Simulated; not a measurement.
Input for the program: R-CCSD(T)/aug-cc-pVTZ on H2O (SMILES O) with ghost functions, monomers drawn apart or pushed together.

Input:
```yaml
crystal:
  periodic: [false, false, false]
  atoms:
    - {symbol: O, position_ang: [-0.08491637, -0.27218581, 0.32202072]}
    - {symbol: H, position_ang: [0.72394729, -0.75194116, 0.11141120]}
    - {symbol: H, position_ang: [-0.11086573, 0.48918785, -0.26825215]}
basis:
  gaussian:
    orbitals: aug-cc-pVTZ
    ghost_atoms:
      - {symbol: F, position_ang: [-0.38478534, 0.70443463, 4.17532668]}
      - {symbol: H, position_ang: [-0.35436199, 0.44711689, 3.26704237]}
magnetization: {spin_polarized: false}
correlation: {method: ccsd_t, electrons: outside_noble_gas}
scf: {lower_state_search: off}
```

Program output:

```
WARN dft: RAYON_NUM_THREADS=1 ignored (pool sized by the plan → 1); use --threads N
Functional definition: HF
these checks for a lower state are left out or cut short: stability, starts, cluster_reference, orbital_swaps, neighbouring_geometries, increment
integrals: 0.42 GiB planned
940 factors; integrals over basis functions are off by at most 1.3e-3 eV
mean field: 0.25 GiB planned
mean field evaluation 1: about -2067.8258 eV, gradient 3.4e1 eV
mean field evaluation 2: about -2067.8257 eV, gradient 3.4e1 eV
mean field evaluation 4: about -2069.6940 eV, gradient 1.4e0 eV
mean field evaluation 8: about -2069.7017 eV, gradient 4.4e-5 eV
mean field -2069.70168528 eV, -76.0601340398 hartree, gradient 2.5e-6 eV, S^2 0.000000; 0 other end points of the search recorded, 0 dependent functions left out
1 core orbitals not correlated
reference -2069.70168528 eV, -76.0601340398 hartree; 4, 4 occupied and 156, 156 virtual orbitals, 940 factors
second order -7.31473282 eV of doubles, -0.00000000 eV of singles
coupled cluster: 1.15 GiB planned
cycle   1  -7.27299343 eV  change    4.2e-2 eV  update   4.8e-2
cycle   2  -7.41105103 eV  change   -1.4e-1 eV  update   1.3e-2
cycle   3  -7.44569095 eV  change   -3.5e-2 eV  update   6.2e-3
cycle   4  -7.44155120 eV  change    4.1e-3 eV  update   1.2e-3
cycle   5  -7.44140714 eV  change    1.4e-4 eV  update   4.8e-4
cycle   6  -7.44151815 eV  change   -1.1e-4 eV  update   1.2e-4
cycle   7  -7.44145976 eV  change    5.8e-5 eV  update   4.3e-5
cycle   8  -7.44144888 eV  change    1.1e-5 eV  update   1.2e-5
cycle   9  -7.44144862 eV  change    2.6e-7 eV  update   4.5e-6
perturbative correction -0.23639012 eV, -0.0086871768 hartree
Total energy: -2077.37952402 eV, -76.3422894093 hartree
Checks for a lower state left out: stability, starts, cluster_reference, orbital_swaps, neighbouring_geometries, increment
```

Self-consistency was reached.

Cost: around 12 core-seconds (rough).
